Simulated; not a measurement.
# BClH3N: molecular dynamics, part 2 of 2

Purpose: to follow the molecule's vibrations and see whether its bonds hold. The start is relaxed first. Runs: 150 steps of 1 fs at constant energy, with velocities drawn for 300 K; 150 steps of 0.5 fs under a Nosé-Hoover thermostat at 3000 K. SMILES of the start: NBCl.

RKS PBE-D4/def2-mTZVP. The steps go on from the part before.

### Step 6. Positions and forces

Extended XYZ, with forces in eV/Å:

```xyz
6
time_fs=19.0 T=106 dE=0.1004
B     0.095   -0.056   -0.117   -0.967    0.163    0.436
H     0.036   -0.564    0.970   -0.155    0.066   -0.077
N     1.339   -0.012   -0.724   -0.223   -0.024   -0.397
H     2.117   -0.489   -0.278    0.128    0.025   -0.011
H     1.528    0.286   -1.675    0.027    0.155   -0.098
Cl   -1.484    0.637   -0.777    1.191   -0.386    0.146
6
time_fs=38.0 T=110 dE=0.0986
B     0.053   -0.015   -0.136    0.254   -0.566    0.742
H    -0.087   -0.528    0.947    0.322    0.048   -0.131
N     1.312   -0.024   -0.743    0.343   -0.002   -0.147
H     2.098   -0.465   -0.257   -0.269    0.101   -0.020
H     1.612    0.341   -1.652   -0.452    0.034    0.170
Cl   -1.457    0.623   -0.764   -0.199    0.387   -0.613
6
time_fs=56.0 T=227 dE=0.0383
B     0.049   -0.065   -0.045    0.273   -0.081    0.026
H     0.057   -0.567    1.062   -0.284    0.172   -0.389
N     1.252   -0.029   -0.760   -0.779    0.029    0.593
H     2.088   -0.377   -0.317    0.475   -0.058   -0.073
H     1.371    0.477   -1.625    0.180    0.053   -0.380
Cl   -1.427    0.629   -0.790    0.135   -0.115    0.223
6
time_fs=75.0 T=119 dE=0.0939
B     0.042   -0.103    0.017   -0.085    0.088   -0.051
H    -0.083   -0.597    1.115    0.171    0.145   -0.378
N     1.202   -0.005   -0.750    0.441    0.120   -0.311
H     2.166   -0.277   -0.518   -0.579    0.004    0.074
H     1.110    0.456   -1.667    0.294   -0.238    0.389
Cl   -1.386    0.629   -0.802   -0.241   -0.120    0.277
6
time_fs=94.0 T=142 dE=0.0819
B     0.022   -0.084   -0.015    0.165   -0.144    0.250
H    -0.072   -0.602    1.059    0.108    0.040    0.003
N     1.188    0.026   -0.747    0.423   -0.278    0.059
H     2.075   -0.356   -0.475    0.492   -0.261    0.307
H     1.188    0.362   -1.696   -0.017    0.306   -0.408
Cl   -1.374    0.621   -0.791   -1.170    0.337   -0.211
6
time_fs=112.0 T=236 dE=0.0332
B     0.071   -0.067   -0.056   -0.712    0.265   -0.072
H     0.058   -0.571    1.028   -0.251   -0.007    0.001
N     1.269   -0.008   -0.741    0.446   -0.123   -0.200
H     2.087   -0.476   -0.346   -0.022    0.224   -0.199
H     1.412    0.406   -1.664   -0.032   -0.104    0.145
Cl   -1.442    0.632   -0.788    0.571   -0.253    0.325
6
time_fs=131.0 T=72 dE=0.1180
B     0.071   -0.020   -0.124    0.477   -0.327   -0.030
H    -0.081   -0.516    0.944    0.222   -0.140    0.226
N     1.350   -0.057   -0.743   -1.085    0.480    0.046
H     2.171   -0.447   -0.282   -0.199    0.002    0.100
H     1.580    0.416   -1.616   -0.101   -0.079   -0.038
Cl   -1.480    0.631   -0.768    0.685    0.065   -0.304
6
time_fs=150.0 T=150 dE=0.0778
B     0.047   -0.052   -0.119    0.518    0.071   -0.151
H     0.039   -0.555    0.958   -0.220   -0.068    0.226
N     1.298   -0.024   -0.755   -0.438   -0.076    0.442
H     2.057   -0.385   -0.184    0.284   -0.032   -0.269
H     1.578    0.343   -1.659   -0.158    0.088   -0.041
Cl   -1.452    0.631   -0.769    0.013    0.017   -0.207
```

Reading of run 1. The temperature starts at 300 K and averages 136 K in the second half, where it ranges from 51 to 242 K; a mean near half the start is what vibrations about a minimum give, since they share energy equally between motion and strain. The total energy strays from its start by at most 0.12 meV/atom, 1.0 % of the mean kinetic energy, which is good for a step of 1 fs. No bond forms or breaks.

### Step 7. Run 2

150 steps of 0.5 fs under a Nosé-Hoover thermostat at 3000 K, starting from the last frame of an earlier run, with new velocities.

input.yaml reads:

```yaml
crystal:
  periodic: [false, false, false]
  atoms:
    - { symbol: B, position_ang: [0.046553, -0.052075, -0.118666] }
    - { symbol: H, position_ang: [0.038649, -0.555311, 0.958188] }
    - { symbol: "N", position_ang: [1.297557, -0.024361, -0.754744] }
    - { symbol: H, position_ang: [2.057089, -0.384832, -0.184452] }
    - { symbol: H, position_ang: [1.577822, 0.34345, -1.658811] }
    - { symbol: Cl, position_ang: [-1.452492, 0.631042, -0.769279] }
basis:
  gaussian: { orbitals: def2-mTZVP }
hamiltonian:
  xc: pbe
  dispersion: d4
md:
  timestep: 0.5
  n_steps: 150
  ensemble: nvt_nose_hoover
  temperature: 3000.0
  initial_velocities: maxwell_boltzmann
  seed: 378079
  nose_hoover: { tau: 300.0, chain_length: 3 }
```

Run with:

```console
dft run input.yaml --threads 1 --pin off --max-ram 2048MiB --backend cpu --events-out ev --progress --plain --runs-dir out
```

The program printed (excerpt; [...] marks lines left out):

```text
Warning: RAYON_NUM_THREADS=1 ignored (pool sized by the plan → 1); use --threads N
[...]
Functional definition: PBE
[...]
673 factors; their error is unknown
[...]
mean field -14732.80955965 eV, -541.4207650601 hartree, gradient 4.2e-5 eV, S^2 0.000000; 0 other end points of the search recorded, 0 dependent functions left out
[...]
reference -14732.80959455 eV, -541.4207663425 hartree; 16, 16 occupied and 53, 53 virtual orbitals, 673 factors
md step     0: t =     0.00 fs  T =  3000.0 K  F+E_penalty+E_count = -14732.89218355 eV  E_kin = 1.551120 eV  conserved = -14731.34106356 eV  (26 SCF iters)
[...]
md step    19: t =     9.50 fs  T =  1049.9 K  F+E_penalty+E_count = -14731.88080057 eV  E_kin = 0.542853 eV  conserved = -14731.33812024 eV  (31 SCF iters, 3 dispersion substeps)
[...]
md step    38: t =    19.00 fs  T =  1915.5 K  F+E_penalty+E_count = -14732.32759972 eV  E_kin = 0.990409 eV  conserved = -14731.33855740 eV  (30 SCF iters, 3 dispersion substeps)
[...]
md step    57: t =    28.50 fs  T =  1241.1 K  F+E_penalty+E_count = -14731.97719929 eV  E_kin = 0.641676 eV  conserved = -14731.33860676 eV  (30 SCF iters, 3 dispersion substeps)
[...]
md step    74: t =    37.00 fs  T =  1406.4 K  F+E_penalty+E_count = -14732.06095551 eV  E_kin = 0.727177 eV  conserved = -14731.33896596 eV  (30 SCF iters, 3 dispersion substeps)
md step    75: t =    37.50 fs  T =  1384.5 K  F+E_penalty+E_count = -14732.04922574 eV  E_kin = 0.715846 eV  conserved = -14731.33871121 eV  (30 SCF iters, 3 dispersion substeps)
```

### Step 8. More of the same log: dynamics from the last frame of an earlier run

The log, continued (excerpt; [...] marks lines left out):

```text
md step    76: t =    38.00 fs  T =  1357.7 K  F+E_penalty+E_count = -14732.03428845 eV  E_kin = 0.701977 eV  conserved = -14731.33778554 eV  (29 SCF iters, 3 dispersion substeps)
[...]
md step    94: t =    47.00 fs  T =  1913.4 K  F+E_penalty+E_count = -14732.31990130 eV  E_kin = 0.989313 eV  conserved = -14731.33988220 eV  (30 SCF iters, 3 dispersion substeps)
[...]
md step   112: t =    56.00 fs  T =  1647.7 K  F+E_penalty+E_count = -14732.18009427 eV  E_kin = 0.851923 eV  conserved = -14731.34065698 eV  (30 SCF iters, 3 dispersion substeps)
[...]
md step   130: t =    65.00 fs  T =  1934.3 K  F+E_penalty+E_count = -14732.32209291 eV  E_kin = 1.000104 eV  conserved = -14731.34065149 eV  (30 SCF iters, 3 dispersion substeps)
[...]
md step   149: t =    74.50 fs  T =  2055.6 K  F+E_penalty+E_count = -14732.38014885 eV  E_kin = 1.062814 eV  conserved = -14731.33987104 eV  (30 SCF iters, 3 dispersion substeps)
[...]
md step   150: t =    75.00 fs  T =  2202.5 K  F+E_penalty+E_count = -14732.45605837 eV  E_kin = 1.138780 eV  conserved = -14731.34026350 eV  (27 SCF iters, 3 dispersion substeps)
Total energy: -14732.45609353 eV, -541.4077754199 hartree
Atom 0 at     0.088814    -0.048205    -0.085105 Å, force     0.422700    -2.052165    -0.094755 eV/Å
Atom 1 at     0.151648    -0.969373     0.820253 Å, force    -0.795058     1.678156    -0.523334 eV/Å
Atom 2 at     1.353108    -0.053453    -0.736400 Å, force    -0.922334     0.884892    -1.421020 eV/Å
Atom 3 at     2.130854    -0.588744    -0.341622 Å, force    -0.255370     0.157188    -0.181377 eV/Å
Atom 4 at     1.507220     0.269759    -1.734229 Å, force    -0.054040    -0.201685     1.545734 eV/Å
Atom 5 at    -1.490631     0.661024    -0.776226 Å, force     1.604103    -0.466386     0.674752 eV/Å
Dipole moment:     0.573821    -0.121424    -0.151428 e Å
```

It took 3.5 min on 1 thread of Arm Neoverse V1, shared host; peak memory 0.1 GiB.

### Step 9. What the atoms did

One step in 8; energies are changes from step 0:

```csv
time (fs),T (K),potential energy change (meV/atom),conserved energy change (meV/atom)
0.0,3000,0.0,0.00
4.0,1671,115.1,0.59
8.0,1118,162.5,0.28
12.0,1438,134.8,0.22
16.0,1803,103.9,0.57
20.0,1774,106.7,0.76
24.0,1348,143.5,0.71
28.0,1309,146.5,0.25
32.0,1546,126.1,0.19
36.0,1406,138.6,0.46
40.0,1707,112.8,0.33
44.0,1845,101.4,0.59
48.0,1703,114.0,0.56
52.0,786,193.5,0.85
56.0,1648,118.7,0.07
60.0,2268,65.6,0.08
64.0,2179,74.0,0.20
68.0,533,216.8,0.91
72.0,1015,175.2,0.65
75.0,2202,72.7,0.13
```

time (fs), T (K) and a bar:
```
      0.0       3000 ##############################
      3.5       1935 #################
      6.5        992 ######
     10.0       1009 ######
     13.0       1632 #############
     16.5       1899 #################
     19.5       1822 ################
     23.0       1618 #############
     26.0       1243 #########
     29.5       1135 #######
     32.5       1557 #############
     36.0       1406 ###########
     39.0       1411 ###########
     42.5       1923 #################
     45.5       1975 ##################
     49.0       1570 #############
     52.0        786 ###
     55.5       1541 ############
     58.5       1856 ################
     62.0       2284 #####################
     65.0       1934 #################
     68.5        514 
     71.5        862 ####
     75.0       2202 ####################
```

### Step 10. Snapshots as a file

Positions (Å) and forces (eV/Å):

```xyz
6
time_fs=9.5 T=1050 dE=1.0114
B     0.002   -0.143   -0.139    2.331    0.806    2.047
H     0.121   -0.219    1.022   -0.912   -1.054    0.962
N     1.297   -0.007   -0.685   -4.279    1.852   -3.377
H     2.208   -0.314   -0.765    2.343   -1.371    0.911
H     1.063    0.412   -1.615    0.871   -0.115    0.089
Cl   -1.431    0.639   -0.777   -0.355   -0.118   -0.632
6
time_fs=19.0 T=1916 dE=0.5646
B     0.090   -0.181    0.024   -2.106    1.440   -0.127
H    -0.339   -0.566    1.170    1.489    0.018   -1.444
N     1.235    0.045   -0.773   -3.075    0.662    0.243
H     2.022   -0.493   -0.628    2.565   -1.173    0.089
H     1.061    0.453   -1.714    0.481   -0.460    0.773
Cl   -1.414    0.643   -0.797    0.645   -0.486    0.467
6
time_fs=28.0 T=1309 dE=0.8787
B     0.078   -0.108    0.126   -1.044   -0.455   -3.657
H    -0.024   -1.103    0.875    0.227    1.471   -0.073
N     1.138    0.043   -0.808    1.038   -0.832    1.401
H     1.953   -0.494   -0.583    0.978   -0.603    0.535
H     1.361    0.421   -1.733   -1.262    0.621    0.338
Cl   -1.388    0.638   -0.807    0.063   -0.202    1.455
6
time_fs=37.5 T=1385 dE=0.8430
B     0.002   -0.054   -0.012    0.906   -1.339   -0.066
H     0.311   -0.829    0.769   -1.353   -0.844    2.257
N     1.128   -0.021   -0.764   -0.083    2.332   -2.226
H     2.001   -0.407   -0.497    1.173   -0.170    0.007
H     1.029    0.679   -1.525    1.277   -0.729   -0.071
Cl   -1.363    0.629   -0.788   -1.920    0.749    0.099
6
time_fs=47.0 T=1913 dE=0.5723
B    -0.010   -0.148   -0.087    0.550    0.620    2.597
H    -0.291   -0.346    1.184    1.140   -0.629   -1.896
N     1.197   -0.020   -0.790   -0.508    1.114   -1.064
H     2.116   -0.215   -0.487    1.118   -0.764    1.004
H     1.303    0.705   -1.540   -0.681   -0.962    0.443
Cl   -1.380    0.637   -0.766   -1.619    0.621   -1.083
6
time_fs=56.0 T=1648 dE=0.7121
B     0.049   -0.206   -0.053   -0.438    2.585   -1.228
H    -0.408   -0.369    1.092    1.662   -0.848   -0.615
N     1.288   -0.010   -0.806   -1.901   -0.631    1.462
H     2.119   -0.219   -0.264    0.559   -0.011   -0.478
H     1.403    0.451   -1.741   -0.288   -0.598    1.262
Cl   -1.434    0.659   -0.768    0.405   -0.497   -0.404
6
time_fs=65.5 T=1717 dE=0.6827
B     0.102   -0.113   -0.094   -1.008   -0.316    0.427
H     0.355   -0.859    0.802   -1.555    0.295    1.154
N     1.310   -0.049   -0.716    0.765    1.027   -3.854
H     2.222   -0.290   -0.349   -0.113   -0.424    0.320
H     1.355    0.115   -1.757    0.215    0.447    1.205
Cl   -1.482    0.672   -0.780    1.696   -1.030    0.748
6
time_fs=75.0 T=2202 dE=0.4361
B     0.089   -0.048   -0.085    0.423   -2.052   -0.095
H     0.152   -0.969    0.820   -0.795    1.678   -0.523
N     1.353   -0.053   -0.736   -0.922    0.885   -1.421
H     2.131   -0.589   -0.342   -0.255    0.157   -0.181
H     1.507    0.270   -1.734   -0.054   -0.202    1.546
Cl   -1.491    0.661   -0.776    1.604   -0.466    0.675
```

On run 2: Against a set 3000 K the second half averages 1554 K with a spread of 529 K; 127 meV/atom has gone into potential energy, and a thermostat that acts over some 300 fs has not made it up in 75 fs. The conserved energy strays from its start by at most 1.00 meV/atom, 0.7 % of the mean kinetic energy, so a step of 0.5 fs is short enough over this time. The bonds all hold.

### Step 11. Outcome

This closing draws on all 2 parts.

| quantity | value |
| --- | --- |
| relaxation of the start | 9 moves, 1.631 eV lower |
| run 1: length | 150 steps of 1 fs |
| run 1: temperature, first and last step | 300 and 150 K |
| run 1: temperature, second half | mean 136 K, from 51 to 242 K |
| run 1: potential energy, second half | +14 meV/atom from this run's first step |
| run 1: largest change of the total energy | 0.12 meV/atom |
| run 1: bonds formed or broken | 0 |
| run 2: length | 150 steps of 0.5 fs |
| run 2: temperature, first and last step | 3000 and 2202 K |
| run 2: temperature, second half | mean 1554 K, from 514 to 2321 K |
| run 2: potential energy, second half | +127 meV/atom from this run's first step |
| run 2: largest change of the conserved energy | 1.00 meV/atom |
| run 2: bonds formed or broken | 0 |

Mean temperatures of the second halves: 136 K, 1554 K. No bond formed or broke in any run. Averages from a run of 75 fs with 6 atoms are rough. The nuclei move classically, without zero-point motion, which matters most for hydrogen.
